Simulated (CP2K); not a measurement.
# C2H5O (SMILES [CH2]CO): DFTB2, part 2 of 2

CP2K 2026.2.

## Step 3: The singlet cation

molecule.xyz reads:

```xyz
8

C     -0.590840     0.225410    -0.774210
C      0.272240     0.275550     0.413050
O      0.483030    -0.961530     1.045500
H     -1.072130    -0.686470    -1.064940
H     -0.787150     1.122330    -1.325050
H     -0.155380     0.931520     1.189790
H      1.249100     0.731940     0.145340
H      0.601120    -1.638760     0.370520
```

mol.inp reads:

```
&GLOBAL
    PROJECT_NAME mol
    RUN_TYPE ENERGY
    PRINT_LEVEL MEDIUM
&END GLOBAL
&FORCE_EVAL
    METHOD QS
    &DFT
        CHARGE 1
        &QS
            METHOD DFTB
            EPS_DEFAULT 1.0E-10
            &DFTB
                SELF_CONSISTENT T
                &PARAMETER
                    PARAM_FILE_PATH DFTB/scc
                    PARAM_FILE_NAME scc_parameter
                    UFF_FORCE_FIELD uff_table
                &END PARAMETER
            &END DFTB
        &END QS
        &POISSON
            PERIODIC NONE
            POISSON_SOLVER ANALYTIC
        &END POISSON
        &SCF
            SCF_GUESS ATOMIC
            EPS_SCF 1.0E-06
            MAX_SCF 40
            &OT
                MINIMIZER DIIS
                PRECONDITIONER FULL_ALL
            &END OT
            &OUTER_SCF
                EPS_SCF 1.0E-06
                MAX_SCF 8
            &END OUTER_SCF
        &END SCF
        &PRINT
            &MOMENTS
                PERIODIC F
                REFERENCE COM
                MAX_MOMENT 1
            &END MOMENTS
            &MO_CUBES
                NLUMO 1
                NHOMO -1
                WRITE_CUBE F
            &END MO_CUBES
            &HIRSHFELD OFF
            &END HIRSHFELD
        &END PRINT
    &END DFT
    &SUBSYS
        &CELL
            ABC 18.3 18.8 18.5
            PERIODIC NONE
        &END CELL
        &TOPOLOGY
            COORD_FILE_NAME molecule.xyz
            COORD_FILE_FORMAT XYZ
            &CENTER_COORDINATES
            &END CENTER_COORDINATES
        &END TOPOLOGY
    &END SUBSYS
&END FORCE_EVAL
```

The run is started by

```
OMP_NUM_THREADS=1 cp2k.psmp -i mol.inp > mol.out 2>&1
```

What it wrote:

```text
CP2K| version string:                                       CP2K version 2026.2
 CP2K| Input file name                                                   mol.inp

 GLOBAL| Basis set file name                                           BASIS_SET
 GLOBAL| Potential file name                                           POTENTIAL
 GLOBAL| Coordinate file name                                       molecule.xyz
 GLOBAL| Method name                                                        CP2K
 GLOBAL| Project name                                                        mol
 GLOBAL| Run type                                                         ENERGY
 GLOBAL| FFT library                                                       FFTW3
 GLOBAL| Diagonalization library                                       ScaLAPACK
 GLOBAL| Global print level                                               MEDIUM
 GLOBAL| Total number of message passing processes                             1
 GLOBAL| Number of threads for this process                                    1
 GLOBAL| CPU model name                                 Intel(R) Xeon(R) 6975P-C

 CELL| Volume [angstrom^3]:                                          6364.740000
 CELL| Vector a [angstrom]:      18.300     0.000     0.000   |a| =    18.300000
 CELL| Vector b [angstrom]:       0.000    18.800     0.000   |b| =    18.800000
 CELL| Vector c [angstrom]:       0.000     0.000    18.500   |c| =    18.500000
 CELL| Angle (b,c), alpha [degree]:                                    90.000000
 CELL| Angle (a,c), beta  [degree]:                                    90.000000
 CELL| Angle (a,b), gamma [degree]:                                    90.000000
 CELL| Numerically orthorhombic:                                             YES
 CELL| Periodicity                                                          NONE

 GENERATE|  Preliminary Number of Bonds generated:                             0
 GENERATE|  Achieved consistency in connectivity generation.

 ATOMIC KIND INFORMATION

  1. Atomic kind: C                                     Number of atoms:       2

     AE Potential information for                                         Carbon
       Gaussian exponent of the core charge distribution:               3.373250
       Electronic configuration (s p d ...):                       4   2   0   0

  2. Atomic kind: O                                     Number of atoms:       1

     AE Potential information for                                         Oxygen
       Gaussian exponent of the core charge distribution:               3.753049
       Electronic configuration (s p d ...):                       4   4   0   0

  3. Atomic kind: H                                     Number of atoms:       5

     AE Potential information for                                       Hydrogen
       Gaussian exponent of the core charge distribution:              12.500000
       Electronic configuration (s p d ...):                       1   0   0   0

 MOLECULE KIND INFORMATION

 All atoms are their own molecule, skipping detailed information

 TOTAL NUMBERS AND MAXIMUM NUMBERS

  Total number of            - Atomic kinds:                                   3
                             - Atoms:                                          8
                             - Shell sets:                                     0
                             - Shells:                                        11
                             - Primitive Cartesian functions:                  0
                             - Cartesian basis functions:                     17
                             - Spherical basis functions:                     17

  Maximum angular momentum of the orbital basis functions:                     1

  LRI_AUX Basis:
  Total number of            - Shell sets:                                     0
                             - Shells:                                        11
                             - Primitive Cartesian functions:                  0
                             - Cartesian basis functions:                     17
                             - Spherical basis functions:                     17
                               Maximum angular momentum                        1

  RI_HXC Basis:
  Total number of            - Shell sets:                                     0
                             - Shells:                                        11
                             - Primitive Cartesian functions:                  0
                             - Cartesian basis functions:                     17
                             - Spherical basis functions:                     17
                               Maximum angular momentum                        1

  AUX_FIT ADMM-Basis:
  Total number of            - Shell sets:                                     0
                             - Shells:                                        11
                             - Primitive Cartesian functions:                  0
                             - Cartesian basis functions:                     17
                             - Spherical basis functions:                     17
                               Maximum angular momentum                        1

  Nuclear Basis:
  Total number of            - Quantum atomic kinds:                           0
                             - Quantum atoms:                                  0
                             - Shell sets:                                     0
                             - Shells:                                        11
                             - Primitive Cartesian functions:                  0
                             - Cartesian basis functions:                     17
                             - Spherical basis functions:                     17
                               Maximum angular momentum                        1

 MODULE QUICKSTEP: ATOMIC COORDINATES IN ANGSTROM

   Atom Kind Element         X             Y             Z       Z(eff)     Mass
      1    1 C     6      8.470675      9.883625      8.543420   4.0000  12.0107
      2    1 C     6      9.333755      9.933765      9.730680   4.0000  12.0107
      3    2 O     8      9.544545      8.696685     10.363130   6.0000  15.9994
      4    3 H     1      7.989385      8.971745      8.252690   1.0000   1.0079
      5    3 H     1      8.274365     10.780545      7.992580   1.0000   1.0079
      6    3 H     1      8.906135     10.589735     10.507420   1.0000   1.0079
      7    3 H     1     10.310615     10.390155      9.462970   1.0000   1.0079
      8    3 H     1      9.662635      8.019455      9.688150   1.0000   1.0079

 SCF PARAMETERS         Density guess:                                    ATOMIC
                        --------------------------------------------------------
                        max_scf:                                              40
                        max_scf_history:                                       0
                        max_diis:                                              4
                        --------------------------------------------------------
                        eps_scf:                                        1.00E-06
                        eps_scf_history:                                0.00E+00
                        eps_diis:                                       0.00E+00
                        eps_eigval:                                     1.00E-05
                        --------------------------------------------------------
                        level_shift [a.u.]:                             0.000000
                        --------------------------------------------------------
                        Outer loop SCF in use
                        No variables optimised in outer loop
                        eps_scf                                         1.00E-06
                        max_scf                                                8
                        No outer loop optimization
                        step_size                                       5.00E-01

 PW_GRID| Information for grid number                                          1
 PW_GRID| Cutoff [a.u.]                                                      1.0
 PW_GRID| spherical cutoff:                                                   NO
 PW_GRID|   Bounds   1             -7       7                Points:          15
 PW_GRID|   Bounds   2             -7       7                Points:          15
 PW_GRID|   Bounds   3             -7       7                Points:          15
 PW_GRID| Volume element (a.u.^3)   12.73         Volume (a.u.^3)     42951.3951
 PW_GRID| Grid span                                                    FULLSPACE

 POISSON| Solver                                                        ANALYTIC
 POISSON| Periodicity                                                       NONE

 Extrapolation method: initial_guess

 Number of electrons:                                                         18
 Number of occupied orbitals:                                                  9
 Number of molecular orbitals:                                                 9

 Number of orbital functions:                                                 17
 Number of independent orbital functions:                                     17

 SCF WAVEFUNCTION OPTIMIZATION

  ----------------------------------- OT ---------------------------------------
  Minimizer      : DIIS                : direct inversion
                                         in the iterative subspace
                                         using   7 DIIS vectors
                                         safer DIIS on
  Preconditioner : FULL_ALL            : diagonalization, state selective
  Precond_solver : DEFAULT
  stepsize       :    0.15000000                  energy_gap     :    0.08000000
  eps_taylor     :   0.10000E-15                  max_taylor     :             4
  ----------------------------------- OT ---------------------------------------

  Step     Update method      Time    Convergence         Total energy    Change
  ------------------------------------------------------------------------------
     1 OT DIIS     0.15E+00    0.0     0.53168675        -5.9724118622 -5.97E+00
     2 OT DIIS     0.15E+00    0.0     0.37400419        -5.3036514711  6.69E-01
     3 OT DIIS     0.15E+00    0.0     0.33363885        -7.6122909758 -2.31E+00
     4 OT DIIS     0.15E+00    0.0     0.10783965        -8.0091415748 -3.97E-01
     5 OT DIIS     0.15E+00    0.0     0.11507657        -8.0622503866 -5.31E-02
     6 OT DIIS     0.15E+00    0.0     0.15670221        -8.0691426163 -6.89E-03
     7 OT DIIS     0.15E+00    0.0     0.06958055        -8.1573068419 -8.82E-02
     8 OT DIIS     0.15E+00    0.0     0.04828911        -8.1849633338 -2.77E-02
     9 OT DIIS     0.15E+00    0.0     0.02800321        -8.1958887149 -1.09E-02
    10 OT DIIS     0.15E+00    0.0     0.02592615        -8.1990614441 -3.17E-03
    11 OT DIIS     0.15E+00    0.0     0.01520239        -8.2046004214 -5.54E-03
    12 OT DIIS     0.15E+00    0.0     0.01453503        -8.2078539787 -3.25E-03
    13 OT DIIS     0.15E+00    0.0     0.01475095        -8.2101324915 -2.28E-03
    14 OT DIIS     0.15E+00    0.0     0.01171765        -8.2141139690 -3.98E-03
    15 OT DIIS     0.15E+00    0.0     0.01146191        -8.2156815518 -1.57E-03
    16 OT DIIS     0.15E+00    0.0     0.00987198        -8.2207204499 -5.04E-03
    17 OT DIIS     0.15E+00    0.0     0.00934515        -8.2226403249 -1.92E-03
    18 OT DIIS     0.15E+00    0.0     0.01298133        -8.2228457580 -2.05E-04
    19 OT DIIS     0.15E+00    0.0     0.01299882        -8.2233853115 -5.40E-04
    20 OT DIIS     0.15E+00    0.0     0.00539266        -8.2239832420 -5.98E-04
    21 OT DIIS     0.15E+00    0.0     0.00318258        -8.2243466331 -3.63E-04
    22 OT DIIS     0.15E+00    0.0     0.00270864        -8.2244222447 -7.56E-05
    23 OT DIIS     0.15E+00    0.0     0.00161623        -8.2244635084 -4.13E-05
    24 OT DIIS     0.15E+00    0.0     0.00099041        -8.2244809620 -1.75E-05
    25 OT DIIS     0.15E+00    0.0     0.00063640        -8.2244880808 -7.12E-06
    26 OT DIIS     0.15E+00    0.0     0.00064613        -8.2244900861 -2.01E-06
    27 OT DIIS     0.15E+00    0.0     0.00036644        -8.2244914568 -1.37E-06
    28 OT DIIS     0.15E+00    0.0     0.00025277        -8.2244924958 -1.04E-06
    29 OT DIIS     0.15E+00    0.0     0.00006841        -8.2244929211 -4.25E-07
    30 OT DIIS     0.15E+00    0.0     0.00004185        -8.2244930033 -8.21E-08
    31 OT DIIS     0.15E+00    0.0     0.00004781        -8.2244930069 -3.66E-09
    32 OT DIIS     0.15E+00    0.0     0.00002170        -8.2244930183 -1.14E-08
    33 OT DIIS     0.15E+00    0.0     0.00001665        -8.2244930214 -3.12E-09
    34 OT DIIS     0.15E+00    0.0     0.00001438        -8.2244930226 -1.15E-09
    35 OT DIIS     0.15E+00    0.0     0.00000888        -8.2244930232 -6.16E-10
    36 OT DIIS     0.15E+00    0.0     0.00000512        -8.2244930235 -3.24E-10
    37 OT DIIS     0.15E+00    0.0     0.00000272        -8.2244930236 -7.58E-11
    38 OT DIIS     0.15E+00    0.0     0.00000153        -8.2244930237 -7.44E-11
    39 OT DIIS     0.15E+00    0.0     0.00000150        -8.2244930237 -1.68E-11
    40 OT DIIS     0.15E+00    0.0     0.00000111        -8.2244930237 -1.16E-11

  Leaving inner SCF loop after reaching    40 steps.

  Core Hamiltonian energy:                                     -8.51811094130697
  Repulsive potential energy:                                   0.15026115057724
  Electronic energy:                                            0.14335676703119
  Dispersion energy:                                            0.00000000000000

  Total energy:                                                -8.22449302369855

  outer SCF iter =    1 RMS gradient =   0.11E-05 energy =         -8.2244930237

  ----------------------------------- OT ---------------------------------------
  Minimizer      : DIIS                : direct inversion
                                         in the iterative subspace
                                         using   7 DIIS vectors
                                         safer DIIS on
  Preconditioner : FULL_ALL            : diagonalization, state selective
  Precond_solver : DEFAULT
  stepsize       :    0.15000000                  energy_gap     :    0.08000000
  eps_taylor     :   0.10000E-15                  max_taylor     :             4
  ----------------------------------- OT ---------------------------------------

  Step     Update method      Time    Convergence         Total energy    Change
  ------------------------------------------------------------------------------
     1 OT DIIS     0.15E+00    0.0     0.00000053        -8.2244930237 -5.98E-12

  *** SCF run converged in     1 steps ***

  Core Hamiltonian energy:                                     -8.51811069867738
  Repulsive potential energy:                                   0.15026115057724
  Electronic energy:                                            0.14335652439562
  Dispersion energy:                                            0.00000000000000

  Total energy:                                                -8.22449302370452

  outer SCF iter =    2 RMS gradient =   0.53E-06 energy =         -8.2244930237
  outer SCF loop converged in   2 iterations or   41 steps

 MULLIKEN POPULATION ANALYSIS

  # Atom   Element   Kind        Atomic population                    Net charge
       1                1                 3.908293                      0.091707
       2                1                 3.900713                      0.099287
       3                2                 6.300261                     -0.300261
       4                3                 0.827647                      0.172353
       5                3                 0.830702                      0.169298
       6                3                 0.783017                      0.216983
       7                3                 0.788782                      0.211218
       8                3                 0.660584                      0.339416
 # Total charge                          18.000000                      1.000000

 TB_DIPOLE| Dipole type                                             non-periodic
 TB_DIPOLE| Ref. Point [Bohr]      17.28045342      17.87801958      18.09843025
 TB_DIPOLE| Moment [a.u.]          -0.26266421       0.76819203      -1.12780607
 TB_DIPOLE| Moment [Debye]         -0.66762577       1.95254919      -2.86659682
 TB_DIPOLE| Derivative [a.u.]       0.00000000       0.00000000       0.00000000

 *** WARNING in qs_scf_post_tb.F:608 :: Printing of MO cube files not ***
 *** implemented for TB methods.                                      ***

 ENERGY| Total FORCE_EVAL ( QS ) energy [hartree]             -8.224493023704524

 MEMORY| Estimated peak process memory [MiB]                                 187

 -------------------------------------------------------------------------------
 ----                             MULTIGRID INFO                            ----
 -------------------------------------------------------------------------------
 total grid count     :             0              cutoff [a.u.]            1.00

 -------------------------------------------------------------------------------
 -                                                                             -
 -                                T I M I N G                                  -
 -                                                                             -
 -------------------------------------------------------------------------------
 SUBROUTINE                       CALLS  ASD         SELF TIME        TOTAL TIME
                                MAXIMUM       AVERAGE  MAXIMUM  AVERAGE  MAXIMUM
 CP2K                                 1  1.0    0.003    0.003    0.250    0.250
 qs_energies                          1  2.0    0.000    0.000    0.228    0.228
 scf_env_do_scf                       1  3.0    0.000    0.000    0.226    0.226
 scf_env_do_scf_inner_loop           41  4.0    0.002    0.002    0.217    0.217
 qs_scf_new_mos                      41  5.0    0.000    0.000    0.203    0.203
 qs_scf_loop_do_ot                   41  6.0    0.000    0.000    0.203    0.203
 ot_scf_mini                         41  7.0    0.000    0.000    0.195    0.195
 dbcsr_multiply_generic             957 10.1    0.011    0.011    0.177    0.177
 ot_mini                             41  8.0    0.000    0.000    0.126    0.126
 qs_ot_get_derivative                41  9.0    0.000    0.000    0.099    0.099
 make_m2s                          1914 11.1    0.006    0.006    0.089    0.089
 qs_ot_get_derivative_diag           39 10.0    0.000    0.000    0.074    0.074
 make_images                       1914 12.1    0.013    0.013    0.056    0.056
 qs_ot_get_p                         43  7.9    0.000    0.000    0.048    0.048
 multiply_cannon                    957 11.1    0.020    0.020    0.038    0.038
 -------------------------------------------------------------------------------

 -------------------------------------------------------------------------------
```

Wall time 1.1 s (1 thread of Intel Xeon 6975P-C (Granite Rapids), shared host); peak memory 0.19 GiB.

## Step 4: Outcome

What follows sums up all 2 parts.

At DFTB2:

```
                                                quantity        value
                             doublet C2H5O: total energy  -8.53602 Eh
doublet C2H5O: dipole moment (from atomic charges alone)       0.98 D
                            singlet cation: total energy  -8.22449 Eh
      vertical ionisation energy (to the singlet cation)     8.477 eV
```

**Reading.** Removing an electron at fixed nuclei costs 8.48 eV (195 kcal/mol). Only the singlet of the ionised species was computed; a triplet could lie lower. The dipole (doublet C2H5O) comes from point charges on the atoms alone, without atomic dipoles, so it is partial.
